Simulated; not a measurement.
# C2H6S2 (dimethyl disulfide): MRCISD+Q(2,2)/def2-SV(P) (accuracy low)

Aim: the vertical ionisation energy of C2H6S2 (dimethyl disulfide) at MRCISD+Q(2,2)/def2-SV(P) (accuracy low), from 2 runs. 

The results are computed with an electronic-structure code.

**1. The structure to begin with**

The species is C2H6S2 (10 atoms), meant as a singlet with charge 0. SMILES: `CSSC`. Geometry: relaxed at PBE0-D4/def2-TZVP. This is one conformer, not always the lowest.

Bond lengths: C1–S2 1.805 Å, S2–S3 2.027 Å, S3–C4 1.805 Å, C1–H5 1.090 Å, C1–H6 1.089 Å, C1–H7 1.093 Å, C4–H8 1.093 Å, C4–H9 1.090 Å, C4–H10 1.089 Å. Some angles: C1–S2–S3 103.4°, S2–S3–C4 103.4°, S2–C1–H5 111.3°, S2–C1–H6 110.5°, S2–C1–H7 106.2°, S3–C4–H8 106.2°, S3–C4–H9 111.3°, S3–C4–H10 110.6°, H5–C1–H6 110.3°, H5–C1–H7 109.0°.

**2. The energy at MRCISD+Q(2,2)/def2-SV(P) (accuracy low)**

run.yaml

```yaml
crystal:
  periodic: [false, false, false]
  atoms:
    - {symbol: C, position_ang: [-1.051300, 1.501800, -0.317200]}
    - {symbol: S, position_ang: [0.740400, 1.356700, -0.153900]}
    - {symbol: S, position_ang: [0.967800, -0.119700, 1.216900]}
    - {symbol: C, position_ang: [0.915200, -1.624600, 0.221900]}
    - {symbol: H, position_ang: [-1.485400, 0.595200, -0.738400]}
    - {symbol: H, position_ang: [-1.506100, 1.726500, 0.646700]}
    - {symbol: H, position_ang: [-1.228700, 2.332500, -1.004300]}
    - {symbol: H, position_ang: [1.095800, -2.452600, 0.911400]}
    - {symbol: H, position_ang: [-0.061400, -1.758100, -0.243200]}
    - {symbol: H, position_ang: [1.696600, -1.608900, -0.536800]}
basis:
  gaussian:
    orbitals: def2-SV_P_.json
hamiltonian:
  pseudopotentials:
    relativity: none
correlation:
  method: fic_mrcisd_q
  active_space:
    window: {electrons: 2, orbitals: 2}
accuracy: low
output:
  orbitals: {seedname: orbitals}
```

The basis set def2-SV(P) is read from a file made from the Basis Set Exchange's data (not shown).

Run with:

```bash
dft run run.yaml --threads 1 --pin off --max-ram 2610MiB --events-out events.jsonl --progress --plain --runs-dir runs
```

The log of the run:

```text
Warning: RAYON_NUM_THREADS=1 ignored (pool sized by the plan → 1); use --threads N
Functional definition: HF
  name "HF"
[...]
799 factors; integrals over basis functions are off by at most 1.1e-3 eV
[...]
mean field -23781.53830340 eV, -873.9554129444 hartree, gradient 9.0e-6 eV, S^2 0.000000; 0 other end points of the search recorded, 0 dependent functions left out
reference -23781.53830340 eV, -873.9554129444 hartree; 25, 25 occupied and 51, 51 virtual orbitals, 799 factors
state -23781.95554711 eV, -873.9707463677 hartree
contracted CI cycle   1: correlation 0.00000000 eV, 0.0000000000 hartree, residual 3.24e1 eV
contracted CI cycle   2: correlation -12.34818444 eV, -0.4537874084 hartree, residual 4.91e0 eV
contracted CI cycle   3: correlation -12.67927984 eV, -0.4659549399 hartree, residual 9.90e-1 eV
contracted CI cycle   4: correlation -12.69310732 eV, -0.4664630905 hartree, residual 2.50e-1 eV
contracted CI cycle   5: correlation -12.69404218 eV, -0.4664974456 hartree, residual 7.40e-2 eV
contracted CI cycle   6: correlation -12.69412141 eV, -0.4665003575 hartree, residual 2.39e-2 eV
contracted CI cycle   7: correlation -12.69413054 eV, -0.4665006929 hartree, residual 7.84e-3 eV
contracted CI cycle   8: correlation -12.69413147 eV, -0.4665007271 hartree, residual 2.42e-3 eV
state -23781.95554711 eV, -873.9707463677 hartree; corrected -23796.82425732 eV, -874.5171613897 hartree
state -23781.88816287 eV, -873.9682700427 hartree
contracted CI cycle   1: correlation 0.00000000 eV, 0.0000000000 hartree, residual 3.25e1 eV
contracted CI cycle   2: correlation -12.39723862 eV, -0.4555901160 hartree, residual 4.90e0 eV
contracted CI cycle   3: correlation -12.73455813 eV, -0.4679863794 hartree, residual 1.01e0 eV
contracted CI cycle   4: correlation -12.74973499 eV, -0.4685441189 hartree, residual 2.68e-1 eV
contracted CI cycle   5: correlation -12.75086614 eV, -0.4685856877 hartree, residual 7.67e-2 eV
contracted CI cycle   6: correlation -12.75096139 eV, -0.4685891883 hartree, residual 2.48e-2 eV
contracted CI cycle   7: correlation -12.75097169 eV, -0.4685895665 hartree, residual 8.90e-3 eV
contracted CI cycle   8: correlation -12.75097299 eV, -0.4685896144 hartree, residual 3.12e-3 eV
contracted CI cycle   9: correlation -12.75097315 eV, -0.4685896203 hartree, residual 1.02e-3 eV
state -23781.88816287 eV, -873.9682700427 hartree; corrected -23796.82464949 eV, -874.5171758018 hartree
state -23781.88816287 eV, -873.9682700427 hartree; corrected -23796.82464949 eV, -874.5171758018 hartree
WARN: the results are in doubt because another end's mean lies 0.067 eV lower, and its corrected mean 0.000 eV higher
Total energy: -23796.82464949 eV, -874.5171758018 hartree
In doubt: another end's mean lies 0.067 eV lower, and its corrected mean 0.000 eV higher
```

Run time: 14 s. Hardware: 1 thread of Intel Xeon Platinum 8259CL at 2.50GHz (Skylake/Cascade Lake), shared host.

**3. The doublet cation, same level**

run.yaml, as its differences from that of step 2:

```diff
@@ -16,2 +16,6 @@
     orbitals: def2-SV_P_.json
+total_charge: 1
+magnetization:
+  spin_polarized: false
+  initial_magnetization: 1
 hamiltonian:
@@ -22,3 +26,3 @@
   active_space:
-    window: {electrons: 2, orbitals: 2}
+    window: {electrons: 1, orbitals: 2}
 accuracy: low
```

The basis set def2-SV(P) is read from a file made from the Basis Set Exchange's data (not shown).

Run with:

```bash
dft run run.yaml --threads 1 --pin off --max-ram 2610MiB --events-out events.jsonl --progress --plain --runs-dir runs
```

The log of the run, shortened:

```text
Warning: RAYON_NUM_THREADS=1 ignored (pool sized by the plan → 1); use --threads N
[... 2 set-up lines as earlier in the session ...]
[...]
799 factors; integrals over basis functions are off by at most 1.1e-3 eV
[...]
mean field -23773.21078333 eV, -873.6493822265 hartree, gradient 3.2e-6 eV, S^2 0.750000; 7 other end points of the search recorded, 0 dependent functions left out
reference -23773.21078333 eV, -873.6493822265 hartree; 25, 24 occupied and 51, 52 virtual orbitals, 799 factors
state -23773.21078333 eV, -873.6493822265 hartree
contracted CI cycle   1: correlation 0.00000000 eV, 0.0000000000 hartree, residual 3.22e1 eV
contracted CI cycle   2: correlation -12.36019212 eV, -0.4542286825 hartree, residual 4.55e0 eV
contracted CI cycle   3: correlation -12.66540400 eV, -0.4654450122 hartree, residual 9.06e-1 eV
contracted CI cycle   4: correlation -12.67800734 eV, -0.4659081763 hartree, residual 2.17e-1 eV
[...]
contracted CI cycle   2: correlation -12.36018804 eV, -0.4542285325 hartree, residual 4.55e0 eV
contracted CI cycle   3: correlation -12.66539878 eV, -0.4654448201 hartree, residual 9.06e-1 eV
contracted CI cycle   4: correlation -12.67800225 eV, -0.4659079893 hartree, residual 2.17e-1 eV
contracted CI cycle   5: correlation -12.67888414 eV, -0.4659403983 hartree, residual 6.09e-2 eV
contracted CI cycle   6: correlation -12.67895142 eV, -0.4659428706 hartree, residual 1.84e-2 eV
contracted CI cycle   7: correlation -12.67895775 eV, -0.4659431033 hartree, residual 5.71e-3 eV
contracted CI cycle   8: correlation -12.67895833 eV, -0.4659431247 hartree, residual 1.70e-3 eV
contracted CI cycle   9: correlation -12.67895839 eV, -0.4659431266 hartree, residual 5.21e-4 eV
state -23773.21068137 eV, -873.6493784795 hartree; corrected -23788.10085955 eV, -874.1965824344 hartree
state -23773.21078333 eV, -873.6493822265 hartree; corrected -23788.10096494 eV, -874.1965863077 hartree
WARN: 1 active orbitals are nearly empty or full. The corrections depend on them more than the energy does, and are more stable in an active space without them
Total energy: -23788.10096494 eV, -874.1965863077 hartree
```

Wall time 34 s (1 thread of Intel Xeon Platinum 8259CL at 2.50GHz (Skylake/Cascade Lake), shared host).

**4. What came out**

At MRCISD+Q(2,2)/def2-SV(P) (accuracy low):

| quantity | value |
| --- | --- |
| singlet C2H6S2: total energy | -874.51718 Eh |
| doublet cation: total energy | -874.19659 Eh |
| vertical ionisation energy (to the doublet cation) | 8.724 eV |

**Reading.** The vertical ionisation energy comes to 8.72 eV (201 kcal/mol). The accuracy setting (singlet C2H6S2) is loose, so the last digits carry no meaning. The accuracy setting (doublet cation) is loose, so the last digits carry no meaning.
